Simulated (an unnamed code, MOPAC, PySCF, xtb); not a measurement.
Dimer: HF (SMILES F) (first 2 atoms) with CH4 (SMILES C); geometry from B3LYP-D3(BJ)/def2-TZVP, rigid monomers moved along the line of their centres of mass till H2···C3 is 4.13 Å.
(charge 0, multiplicity 1):
```xyz
7

F     -0.3093    -0.0240    -0.3173
H     -0.2490    -0.0113     0.6076
C      0.1119    -0.0373     4.7191
H     -0.0914     0.9791     4.3793
H      0.1893    -0.0306     5.8047
H     -0.7030    -0.7030     4.4322
H      1.0548    -0.3935     4.3031
```

```csv
level,interaction energy (kcal/mol),"minus CCSD(T)/CBS(aug-cc-pVDZ, aug-cc-pVTZ)",cost
GFN-FF,-0.09,0.13,-
AM1,-0.03,0.19,-
HF/3-21G (no counterpoise),-0.17,0.05,-
HF/aug-cc-pVDZ,-0.16,0.07,-
r2SCAN-D3(BJ)/def2-TZVPPD,-0.24,-0.02,×1
r2SCAN-D4/def2-TZVPPD,-0.22,0.00,×1
PBE0-D3(BJ)/def2-TZVPPD,-0.27,-0.05,×1
PBE0-D4/def2-TZVPPD,-0.22,0.00,×1
MP2/aug-cc-pVDZ,-0.21,0.01,-
"MP2/CBS(aug-cc-pVDZ, aug-cc-pVTZ)",-0.22,0.00,-
SCS-MP2/aug-cc-pVDZ,-0.19,0.03,-
SCS-MP2/aug-cc-pVTZ,-0.19,0.03,-
CCSD(T)/aug-cc-pVDZ,-0.21,0.01,×4
"CCSD(T)/CBS(aug-cc-pVDZ, aug-cc-pVTZ)",-0.22,0.00,×50*
```

 The comparison column counts from a level with limits of its own.

The rows run from -0.27 (PBE0-D3(BJ)/def2-TZVPPD) to -0.03 kcal/mol (AM1).

Counterpoise-corrected where a basis set is named; no monomer relaxation. Rows marked so take none.

Frozen-core correlation. CBS: X⁻³ extrapolation of the correlation energy, Hartree–Fock from the larger set. Rows in 3-21G carry no dispersion term and start afresh at each structure. The state that AM1 reach isn't checked.

Programs: unnamed code (Gaussian orbitals); MOPAC for AM1 (differences of heats of formation); PySCF for 3-21G rows, the dispersion terms; xtb for the GFN methods.

Costs are rough ratios of core time to PBE/def2-TZVPPD (about 4 s over the structures, on one shared machine); a dash marks a level with no comparable run of its own. A star marks coupled-cluster runs past 200 virtual orbitals, where the program's memory plan changes under this machine's limit, so their costs aren't comparable with smaller runs.

The unnamed code is an electronic-structure program.
